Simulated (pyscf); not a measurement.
O=Si: (SMILES O=[Si]) [singlet] + HF (SMILES F) → O=SiH–F (SMILES O=[SiH]F), an insertion (singlet surface; F–H broken, F–Si, H–Si formed). Single points on ωB97X-D3(BJ)/def2-SVP structures (PySCF, gas phase). Correlated levels are frozen-core, on RHF or UHF. ΔMP2 is the change of the MP2 total energy from the triple- to the quadruple-zeta basis. Energies in eV from the separated reactants.

Small-basis levels: PySCF, no dispersion term, spherical d functions. AM1 to PM7: differences of heats of formation from MOPAC. Cost: rough CPU time at the saddle relative to B3LYP/6-31G*, from one job on a shared machine.

```json
[
 {"level": "MP2/6-31G*", "barrier": "?", "reaction energy": "-1.62", "cost": "0.2"},
 {"level": "BP86/6-31G*", "barrier": "0.84", "reaction energy": "-1.78", "cost": "2"},
 {"level": "B3LYP/6-31G*", "barrier": "?", "reaction energy": "-1.81", "cost": "1"},
 {"level": "PBE/def2-SVP", "barrier": "0.88", "reaction energy": "-1.58", "cost": "1"},
 {"level": "PM3", "barrier": "1.88", "reaction energy": "-1.48", "cost": "–"},
 {"level": "PM6", "barrier": "0.57", "reaction energy": "-3.18", "cost": "–"},
 {"level": "PM7", "barrier": "1.21", "reaction energy": "-2.86", "cost": "–"},
 {"level": "CCSD(T)/def2-TZVPP + ΔMP2(QZVPP)", "barrier": "?", "reaction energy": "-1.48", "cost": "–"}
]
```

**Question.** Complete the blanks.

**Answer.** 
- MP2/6-31G*, barrier: 1.55
- B3LYP/6-31G*, barrier: 1.17
- CCSD(T)/def2-TZVPP + ΔMP2(QZVPP), barrier: 1.67

Against the last row the barrier runs from -1.10 (PM6) to +0.21 eV (PM3). CCSD(T)/def2-TZVPP + ΔMP2(QZVPP) has limits of its own. The same reactants have a lower exit, to HO–Si:–F [singlet] (barrier -0.16 eV at ωB97M-D3(BJ), against +1.53 eV here). O=SiH–F lies 0.69 eV over its isomer HO–Si:–F [singlet] (electronic energy, ωB97M-D3(BJ)). This is the saddle that the search found; another between the same sides may lie lower. The CCSD(T) − MP2 part came from the unnamed code, without density fitting, on the same reference.
